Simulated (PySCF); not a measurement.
# CH2···H3N···C3H3: magnetic exchange

Aim: compute the magnetic exchange of CH2···H3N···C3H3.

Programs: PySCF 2.14.0, with routines of our own; each step states its level. All values are computed. Atoms count from 0.

## 1. The starting structure

13 atoms, charge 0, high-spin multiplicity 4; geometry from: GFN2-xTB fragments, placed rigidly.

The system (radical pair across a spacer): CH2···H3N···C3H3. The radical centres are 4.48 Å apart, edge to face; the spin sites are atoms 0, 1, 2 (2 unpaired) and atoms 3, 4, 5, 6, 7, 8 (1 unpaired).

## 2. Magnetic exchange: CASSCF and SC-NEVPT2/def2-SVP (3,3)

What the job is given:

```
{"job": {"kind": "cas", "basis": "def2-SVP", "active": "magnetic", "zfs": false}, "charge": 0, "high_spin_multiplicity": 4, "spin_sites": [[[0, 1, 2], 2], [[3, 4, 5, 6, 7, 8], 1]]}
C     -0.000000     0.062600    -3.254700
H      0.981200    -0.344100    -3.254700
H     -0.981200    -0.344100    -3.254700
C     -0.000000     0.062600     1.228200
C      0.000300     0.061900     2.580100
C      0.000200     0.062600     3.799400
H     -0.801100     0.525300     0.681000
H      0.801000    -0.399700     0.680500
H     -0.000100     0.062800     4.847700
N     -0.000000     0.062500    -0.738100
H      0.943200     0.096800    -1.104900
H     -0.442000    -0.771400    -1.104900
H     -0.501300     0.862300    -1.104900
```

Level: CASSCF and SC-NEVPT2/def2-SVP spin states, gas phase.

Launch:

```bash
$ OMP_NUM_THREADS=1 python exch_run.py task.json out
```

This one command runs all jobs of the session in turn.

The log of the run:

```text
start orbitals: natural orbitals of the high-spin HF determinant (converged)
active space: 3 electrons in 3 orbitals, 18 closed; orbitals optimised for multiplicities 4 2
macro   0  E = -210.0164353109  dE =  0.000e+00  |g| = 6.894e-02
macro   1  E = -210.0179268537  dE = -1.492e-03  |g| = 3.571e-02
macro   2  E = -210.0191509705  dE = -1.224e-03  |g| = 3.572e-02
macro   3  E = -210.0196873148  dE = -5.363e-04  |g| = 3.480e-02
macro   4  E = -210.0200794951  dE = -3.922e-04  |g| = 1.824e-02
macro   5  E = -210.0201595305  dE = -8.004e-05  |g| = 8.790e-03
macro   6  E = -210.0201695643  dE = -1.003e-05  |g| = 3.981e-03
macro   7  E = -210.0201716992  dE = -2.135e-06  |g| = 1.325e-03
macro   8  E = -210.0201723401  dE = -6.409e-07  |g| = 7.065e-04
macro   9  E = -210.0201724481  dE = -1.080e-07  |g| = 4.284e-04
macro  10  E = -210.0201724827  dE = -3.468e-08  |g| = 1.323e-04
CASSCF converged, mean energy = -210.0201724827
2S+1 = 4  root 0  E(CAS) = -210.02026115  E(NEVPT2) = -210.70132197  occupations 1.000 1.000 1.000
2S+1 = 2  root 0  E(CAS) = -210.02008381  E(NEVPT2) = -210.70121700  occupations 1.026 1.000 0.974
```

Run time: 2.6 s. Hardware: 1 thread of AMD EPYC 9R14, shared host.

In short:

```csv
quantity,value
J (CASSCF),13 cm⁻¹
J (NEVPT2),8 cm⁻¹
low less high spin (NEVPT2),0.1 kcal/mol
```

Mulliken spin populations of the high-spin state:

C0 1.93; H1 0.02; H2 0.02; C3 0.80; C4 0.01; C5 0.18; H6 0.01; H7 0.01; H8 0.00; N9 0.03; H10 0.00; H11 0.00; H12 0.00

## 3. Magnetic exchange: HF/def2-SVP

Settings changed since step 2:

```diff
@@ -1,2 +1,2 @@
-{"job": {"kind": "cas", "basis": "def2-SVP", "active": "magnetic", "zfs": false}, "charge": 0, "high_spin_multiplicity": 4, "spin_sites": [[[0, 1, 2], 2], [[3, 4, 5, 6, 7, 8], 1]]}
+{"job": {"kind": "bs", "xc": "HF", "basis": "def2-SVP", "rks": false}, "charge": 0, "high_spin_multiplicity": 4, "spin_sites": [[[0, 1, 2], 2], [[3, 4, 5, 6, 7, 8], 1]]}
 C     -0.000000     0.062600    -3.254700
```

With the program's defaults for keys left out, this is: HF/def2-SVP high-spin and broken-symmetry single points, gas phase.

The log of the run:

```text
high-spin state, multiplicity 4
final grid: 98800 points
cycle   1  E = -209.9229392653  dE =  6.933e-01  |g| = 3.103e-01  |ddm| = 2.575e+00
cycle   2  E = -210.0161125437  dE = -9.317e-02  |g| = 1.120e-01  |ddm| = 5.700e-01
cycle   3  E = -210.0349776427  dE = -1.887e-02  |g| = 5.129e-02  |ddm| = 2.581e-01
cycle   4  E = -210.0392451545  dE = -4.268e-03  |g| = 3.033e-02  |ddm| = 1.036e-01
cycle   5  E = -210.0413649218  dE = -2.120e-03  |g| = 1.552e-02  |ddm| = 8.899e-02
cycle   6  E = -210.0420254368  dE = -6.605e-04  |g| = 9.908e-03  |ddm| = 4.942e-02
cycle   7  E = -210.0423627261  dE = -3.373e-04  |g| = 7.823e-03  |ddm| = 3.063e-02
cycle   8  E = -210.0426541778  dE = -2.915e-04  |g| = 6.071e-03  |ddm| = 3.014e-02
cycle   9  E = -210.0429770615  dE = -3.229e-04  |g| = 3.630e-03  |ddm| = 4.845e-02
cycle  10  E = -210.0430811447  dE = -1.041e-04  |g| = 1.800e-03  |ddm| = 3.243e-02
cycle  11  E = -210.0430970923  dE = -1.595e-05  |g| = 8.315e-04  |ddm| = 1.207e-02
cycle  12  E = -210.0430998583  dE = -2.766e-06  |g| = 3.309e-04  |ddm| = 5.022e-03
cycle  13  E = -210.0431002418  dE = -3.835e-07  |g| = 1.431e-04  |ddm| = 1.770e-03
cycle  14  E = -210.0431002979  dE = -5.609e-08  |g| = 7.785e-05  |ddm| = 4.266e-04
cycle  15  E = -210.0431003147  dE = -1.687e-08  |g| = 3.836e-05  |ddm| = 2.587e-04
cycle  16  E = -210.0431003186  dE = -3.895e-09  |g| = 1.787e-05  |ddm| = 1.322e-04
converged SCF energy = -210.0431003186

broken-symmetry state, M_S = 0.5, start: spins of the second site flipped
final grid: 98800 points
cycle   1  E = -210.0324816138  dE = -1.613e-02  |g| = 5.684e-02  |ddm| = 1.890e-01
cycle   2  E = -210.0373311165  dE = -4.850e-03  |g| = 3.588e-02  |ddm| = 1.030e-01
cycle   3  E = -210.0408182182  dE = -3.487e-03  |g| = 1.641e-02  |ddm| = 1.269e-01
cycle   4  E = -210.0417113889  dE = -8.932e-04  |g| = 1.128e-02  |ddm| = 5.392e-02
cycle   5  E = -210.0421288766  dE = -4.175e-04  |g| = 8.736e-03  |ddm| = 3.175e-02
cycle   6  E = -210.0425377716  dE = -4.089e-04  |g| = 6.715e-03  |ddm| = 3.798e-02
cycle   7  E = -210.0429428406  dE = -4.051e-04  |g| = 3.705e-03  |ddm| = 5.880e-02
cycle   8  E = -210.0430524269  dE = -1.096e-04  |g| = 1.856e-03  |ddm| = 3.287e-02
cycle   9  E = -210.0430695243  dE = -1.710e-05  |g| = 1.059e-03  |ddm| = 1.050e-02
cycle  10  E = -210.0430745789  dE = -5.055e-06  |g| = 5.361e-04  |ddm| = 5.297e-03
cycle  11  E = -210.0430759778  dE = -1.399e-06  |g| = 1.892e-04  |ddm| = 3.187e-03
cycle  12  E = -210.0430760882  dE = -1.104e-07  |g| = 8.829e-05  |ddm| = 6.814e-04
cycle  13  E = -210.0430761100  dE = -2.174e-08  |g| = 3.864e-05  |ddm| = 4.005e-04
cycle  14  E = -210.0430761130  dE = -3.037e-09  |g| = 1.963e-05  |ddm| = 1.789e-04
converged SCF energy = -210.0430761130

<S^2> high spin = 3.9661, broken symmetry = 1.9666
E(HS) - E(BS) = -5.31 cm-1
J_noodleman = 2.66 cm-1
J_unprojected = 1.77 cm-1
J_yamaguchi = 2.66 cm-1
```

It took 1.2 s on 1 thread of AMD EPYC 9R14, shared host; peak memory 0.29 GiB.

From this job:

```
                     quantity         value
                J (Yamaguchi)        3 cm⁻¹
low less high spin, projected  0.0 kcal/mol
```

## 4. Magnetic exchange: B3LYP/def2-SVP

Settings changed since step 3:

```diff
@@ -1,2 +1,2 @@
-{"job": {"kind": "bs", "xc": "HF", "basis": "def2-SVP", "rks": false}, "charge": 0, "high_spin_multiplicity": 4, "spin_sites": [[[0, 1, 2], 2], [[3, 4, 5, 6, 7, 8], 1]]}
+{"job": {"kind": "bs", "xc": "B3LYP", "grid": 1, "basis": "def2-SVP", "rks": false}, "charge": 0, "high_spin_multiplicity": 4, "spin_sites": [[[0, 1, 2], 2], [[3, 4, 5, 6, 7, 8], 1]]}
 C     -0.000000     0.062600    -3.254700
```

Level: B3LYP/def2-SVP high-spin and broken-symmetry single points, gas phase.

The log of the run:

```text
high-spin state, multiplicity 4
final grid: 45616 points
cycle   1  E = -211.4113794415  dE = -3.225e-02  |g| = 6.431e-02  |ddm| = 9.012e-01
cycle   2  E = -211.4139989202  dE = -2.619e-03  |g| = 5.393e-02  |ddm| = 1.821e-01
cycle   3  E = -211.4159347986  dE = -1.936e-03  |g| = 1.985e-02  |ddm| = 8.293e-02
cycle   4  E = -211.4162636862  dE = -3.289e-04  |g| = 1.373e-02  |ddm| = 3.660e-02
cycle   5  E = -211.4165099680  dE = -2.463e-04  |g| = 4.635e-03  |ddm| = 3.760e-02
cycle   6  E = -211.4165263487  dE = -1.638e-05  |g| = 3.771e-03  |ddm| = 8.950e-03
cycle   7  E = -211.4165406678  dE = -1.432e-05  |g| = 1.144e-03  |ddm| = 6.796e-03
cycle   8  E = -211.4165423219  dE = -1.654e-06  |g| = 5.273e-04  |ddm| = 3.051e-03
cycle   9  E = -211.4165426206  dE = -2.987e-07  |g| = 1.613e-04  |ddm| = 1.186e-03
cycle  10  E = -211.4165426475  dE = -2.687e-08  |g| = 4.427e-05  |ddm| = 4.138e-04
cycle  11  E = -211.4165426492  dE = -1.644e-09  |g| = 2.394e-05  |ddm| = 1.018e-04
converged SCF energy = -211.4165426492

broken-symmetry state, M_S = 0.5, start: spins of the second site flipped
final grid: 45616 points
cycle   1  E = -211.4155986434  dE = -5.214e-03  |g| = 1.751e-02  |ddm| = 1.663e-01
cycle   2  E = -211.4161462281  dE = -5.476e-04  |g| = 8.338e-03  |ddm| = 4.892e-02
cycle   3  E = -211.4162288262  dE = -8.260e-05  |g| = 9.860e-03  |ddm| = 2.709e-02
cycle   4  E = -211.4162927995  dE = -6.397e-05  |g| = 2.502e-03  |ddm| = 1.398e-02
cycle   5  E = -211.4162989280  dE = -6.129e-06  |g| = 1.459e-03  |ddm| = 4.618e-03
cycle   6  E = -211.4163012564  dE = -2.328e-06  |g| = 1.327e-03  |ddm| = 3.775e-03
cycle   7  E = -211.4163026705  dE = -1.414e-06  |g| = 2.709e-04  |ddm| = 1.858e-03
cycle   8  E = -211.4163028637  dE = -1.933e-07  |g| = 8.975e-05  |ddm| = 1.163e-03
cycle   9  E = -211.4163028742  dE = -1.047e-08  |g| = 2.564e-05  |ddm| = 2.690e-04
cycle  10  E = -211.4163028747  dE = -4.974e-10  |g| = 1.016e-05  |ddm| = 5.725e-05
converged SCF energy = -211.4163028747

<S^2> high spin = 3.7781, broken symmetry = 1.7764
E(HS) - E(BS) = -52.62 cm-1
J_noodleman = 26.31 cm-1
J_unprojected = 17.54 cm-1
J_yamaguchi = 26.29 cm-1
```

Wall time 6.1 s (1 thread of AMD EPYC 9R14, shared host); peak memory 0.41 GiB.

Key values:

| quantity | value |
| --- | --- |
| J (Yamaguchi) | 26 cm⁻¹ |
| low less high spin, projected | 0.2 kcal/mol |

## 5. Magnetic exchange: CASSCF and SC-NEVPT2/def2-SVP (5,5)

Settings changed since step 4:

```diff
@@ -1,2 +1,2 @@
-{"job": {"kind": "bs", "xc": "B3LYP", "grid": 1, "basis": "def2-SVP", "rks": false}, "charge": 0, "high_spin_multiplicity": 4, "spin_sites": [[[0, 1, 2], 2], [[3, 4, 5, 6, 7, 8], 1]]}
+{"job": {"kind": "cas", "basis": "def2-SVP", "active": "natural", "max": 5, "thr": 0.008, "zfs": false}, "charge": 0, "high_spin_multiplicity": 4, "spin_sites": [[[0, 1, 2], 2], [[3, 4, 5, 6, 7, 8], 1]]}
 C     -0.000000     0.062600    -3.254700
```

Method: CASSCF and SC-NEVPT2/def2-SVP spin states, gas phase.

The log of the run:

```text
start orbitals: natural orbitals of the high-spin HF determinant (converged)
active space: 5 electrons in 5 orbitals, 17 closed; orbitals optimised for multiplicities 4 2
macro   0  E = -210.0491488570  dE =  0.000e+00  |g| = 4.348e-02
macro   1  E = -210.0498034610  dE = -6.546e-04  |g| = 1.606e-02
macro   2  E = -210.0499091173  dE = -1.057e-04  |g| = 4.630e-03
macro   3  E = -210.0499134610  dE = -4.344e-06  |g| = 1.796e-03
macro   4  E = -210.0499142320  dE = -7.710e-07  |g| = 6.311e-04
macro   5  E = -210.0499142901  dE = -5.803e-08  |g| = 2.922e-04
CASSCF converged, mean energy = -210.0499142901
2S+1 = 4  root 0  E(CAS) = -210.04999023  E(NEVPT2) = -210.70472130  occupations 1.935 1.000 1.000 1.000 0.065
2S+1 = 2  root 0  E(CAS) = -210.04983835  E(NEVPT2) = -210.70464437  occupations 1.935 1.023 1.000 0.977 0.065
```

Run time: 0.8 s. Hardware: 1 thread of AMD EPYC 9R14, shared host; peak memory 0.41 GiB.

In short:

```csv
quantity,value
J (CASSCF),11 cm⁻¹
J (NEVPT2),6 cm⁻¹
low less high spin (NEVPT2),0.0 kcal/mol
```

## 6. Magnetic exchange: CASSCF and SC-NEVPT2/def2-SVP (5,5) in dichloromethane

Settings changed since step 5:

```diff
@@ -1,2 +1,2 @@
-{"job": {"kind": "cas", "basis": "def2-SVP", "active": "natural", "max": 5, "thr": 0.008, "zfs": false}, "charge": 0, "high_spin_multiplicity": 4, "spin_sites": [[[0, 1, 2], 2], [[3, 4, 5, 6, 7, 8], 1]]}
+{"job": {"kind": "cas", "basis": "def2-SVP", "active": "natural", "max": 5, "thr": 0.008, "zfs": false, "solvent": "dichloromethane"}, "charge": 0, "high_spin_multiplicity": 4, "spin_sites": [[[0, 1, 2], 2], [[3, 4, 5, 6, 7, 8], 1]]}
 C     -0.000000     0.062600    -3.254700
```

With the program's defaults for keys left out, this is: CASSCF and SC-NEVPT2/def2-SVP spin states, IEF-PCM dichloromethane.

The log of the run:

```text
start orbitals: natural orbitals of the high-spin HF determinant (converged)
active space: 5 electrons in 5 orbitals, 17 closed; orbitals optimised for multiplicities 4 2
macro   0  E = -210.0595854225  dE =  0.000e+00  |g| = 4.297e-02
macro   1  E = -210.0602385123  dE = -6.531e-04  |g| = 1.603e-02
macro   2  E = -210.0603445478  dE = -1.060e-04  |g| = 4.557e-03
macro   3  E = -210.0603487261  dE = -4.178e-06  |g| = 1.720e-03
macro   4  E = -210.0603494579  dE = -7.318e-07  |g| = 5.819e-04
macro   5  E = -210.0603495117  dE = -5.380e-08  |g| = 2.812e-04
CASSCF converged, mean energy = -210.0603495117
2S+1 = 4  root 0  E(CAS) = -210.06042561  E(NEVPT2) = -210.71423732  occupations 1.936 1.000 1.000 1.000 0.063
2S+1 = 2  root 0  E(CAS) = -210.06027341  E(NEVPT2) = -210.71415569  occupations 1.936 1.022 1.000 0.978 0.063
```

Run time: 2.6 s. Hardware: 1 thread of AMD EPYC 9R14, shared host; peak memory 0.42 GiB.

The solvent's field is frozen at that of the high-spin determinant; only differences between these total energies have meaning.

In short:

```csv
quantity,value
J (CASSCF),11 cm⁻¹
J (NEVPT2),6 cm⁻¹
low less high spin (NEVPT2),0.1 kcal/mol
```

## 7. The levels compared

J for H = −2J S1·S2; the gap is low spin less high spin (projected; unprojected where the broken-symmetry state collapsed; or NEVPT2):

| step | level | geometry | J (cm⁻¹) | gap (kcal/mol) | time |
| --- | --- | --- | --- | --- | --- |
| 2 | CASSCF and SC-NEVPT2/def2-SVP (3,3) | one | 8 | 0.1 | 2.6 s |
| 3 | HF/def2-SVP | one | 3 | 0.0 | 1.2 s |
| 4 | B3LYP/def2-SVP | one | 26 | 0.2 | 6.1 s |
| 5 | CASSCF and SC-NEVPT2/def2-SVP (5,5) | one | 6 | 0.0 | 0.8 s |
| 6 | CASSCF and SC-NEVPT2/def2-SVP (5,5) in dichloromethane | one | 6 | 0.1 | 2.6 s |

CASSCF times leave out a start SCF that an earlier step had already made.

## 8. Outcome

```
                                                                 quantity                                        value
                 J (CASSCF) (step 2, CASSCF and SC-NEVPT2/def2-SVP (3,3))                                      13 cm⁻¹
                 J (NEVPT2) (step 2, CASSCF and SC-NEVPT2/def2-SVP (3,3))                                       8 cm⁻¹
low less high spin (NEVPT2) (step 2, CASSCF and SC-NEVPT2/def2-SVP (3,3))                                 0.1 kcal/mol
                                                                        J  3 (HF/def2-SVP) to 26 cm⁻¹ (B3LYP/def2-SVP)
```

In words: A high-spin site of main-group atoms was assumed; a lower spin there may lie lower, outside the spin ladder used here. The levels with a meaningful J put the high-spin state lower (ferromagnetic coupling), from 3 to 26 cm⁻¹.
